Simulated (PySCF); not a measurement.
Gas-phase reaction: 6 CH₂F + HF → C₂HF₃ + 4 CH₃F

Energies from PySCF, thermal terms from the rigid-rotor harmonic-oscillator model, ideal gas at 1 bar. † marks an energy on the PBE0/def2-TZVP geometry and frequencies; other levels use their own. MP2 and CCSD(T) freeze the core. 6-31G* has spherical d functions here. Open shells (unrestricted): CH₂F (multiplicity 2); the rest are closed-shell singlets. CH₂F: computed as isolated molecules; such fragments, hydroxides, amides, oligomers or adducts are transient or little studied in the gas. MP2 isn't extrapolated to the basis-set limit; its ΔH°(298 K) is -998.8 kJ in def2-SVP and -1003.6 kJ in def2-TZVPP. CCSD(T) isn't extrapolated to the basis-set limit; its ΔH°(298 K) is -973.2 kJ in def2-SVP and -968.2 kJ in def2-TZVPP. The harmonic model lacks anharmonicity and excited electronic states, which grow with temperature; levels with a mode under 35 cm⁻¹ are left out.

| level | ΔE electronic, kJ | ΔH°(298 K), kJ | ΔS°(298 K), J/K | ΔG°(1200 K), kJ |
|---|---|---|---|---|
| CCSD(T)/def2-SVP† | -1033 | -973 | -408 | -459 |
| HF/6-31G* | -780 | -715 | -400 | -212 |
| HF/def2-TZVP† | -722 | -662 | -408 | -147 |
| MP2/def2-SVP† | -1059 | -999 | -408 | -484 |
| PBE/def2-TZVP† | -1018 | -958 | -408 | -444 |
| PBE0/def2-QZVP† | -993 | -933 | -408 | -418 |
| PBE0/def2-SVP† | -1032 | -972 | -408 | -458 |
| PBE0/def2-TZVP | -1002 | -942 | -408 | -428 |
| r2SCAN/def2-TZVP† | -956 | -896 | -408 | -382 |
| LDA/def2-TZVP† | -1187 | -1127 | -408 | -612 |
ΔH° is lowest at LDA/def2-TZVP† and highest at HF/def2-TZVP†. No reference value is set beside these.
